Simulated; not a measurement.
A nudged elastic band was laid between two geometries of AlClH₂ (4 atoms, charge 0, multiplicity 1).

Computed with RKS PBE-D4/6-31G* in the program.

```
movable images  : 9
climbing image  : yes
spring          : 5.0 eV/Å²
optimiser       : quadratic models (default)
start path      : through a guess of the saddle point
force threshold : 0.05 eV/Å
iteration limit : 60
end points      : relaxed
```

Image 0:

```xyz
4
Properties=species:S:1:pos:R:3
Al 0.329 0.000 0.340
H 0.138 0.000 1.921
Cl 2.319 0.000 -0.395
H -0.840 0.000 -0.742
```

Image 10:

```xyz
4
Properties=species:S:1:pos:R:3
Al -0.587 0.000 -0.118
H 1.710 0.000 0.755
Cl 2.965 0.000 1.218
H -2.141 0.000 -0.730
```

(1) Which bonds break or form, and what moves?

(2) What energy profile does the band end with?

(3) What is the geometry of the highest image?

(4) What are the harmonic wavenumbers there?

Answers

(1) Bonds broken: Al1–H2, Al1–Cl3. Bonds formed: H2–Cl3. AlClH2 becomes AlH + ClH.

(2) The forces met the threshold. The highest image is number 5 of 0 to 10, 2.81 eV above the first end and 0.13 eV above the last; the last end lies 2.68 eV above the first. A vibrational analysis at the climbing image gives one clearly imaginary mode, 361i cm⁻¹: a first-order saddle point. The orbitals stay closed-shell, which can raise the energy where a bond breaks towards radicals; this wasn't checked here.

| image | path coordinate (Å) | energy (eV) | Al1–H2 (Å) | Al1–Cl3 (Å) | H2–Cl3 (Å) |
| --- | --- | --- | --- | --- | --- |
| 0 | 0.00 | 0.00 | 1.59 | 2.12 | 3.18 |
| 1 | 0.34 | 0.17 | 1.58 | 2.12 | 2.84 |
| 2 | 0.67 | 0.72 | 1.57 | 2.16 | 2.47 |
| 3 | 1.01 | 1.69 | 1.57 | 2.30 | 2.13 |
| 4 | 1.34 | 2.55 | 1.64 | 2.51 | 1.83 |
| 5 | 1.68 | 2.81 | 1.81 | 2.73 | 1.53 |
| 6 | 2.13 | 2.76 | 2.15 | 3.15 | 1.37 |
| 7 | 2.59 | 2.74 | 2.25 | 3.41 | 1.35 |
| 8 | 3.04 | 2.71 | 2.34 | 3.60 | 1.35 |
| 9 | 3.49 | 2.69 | 2.41 | 3.73 | 1.34 |
| 10 | 3.95 | 2.68 | 2.46 | 3.79 | 1.34 |

(3) 
```xyz
4
Properties=species:S:1:pos:R:3:forces:R:3
Al -0.494 0.000 0.557 0.00 0.00 0.04
H 1.141 0.000 1.342 0.00 0.00 0.00
Cl 2.214 0.000 0.246 0.01 0.00 0.00
H -0.913 0.000 -1.021 -0.01 0.00 -0.04
```

(4) 361i, 286, 444, 586, 1251, 1761 cm⁻¹.

Run time: 2.2 min on 1 thread of Arm Neoverse N1, with other jobs on the host, peak memory 0.09 GiB.
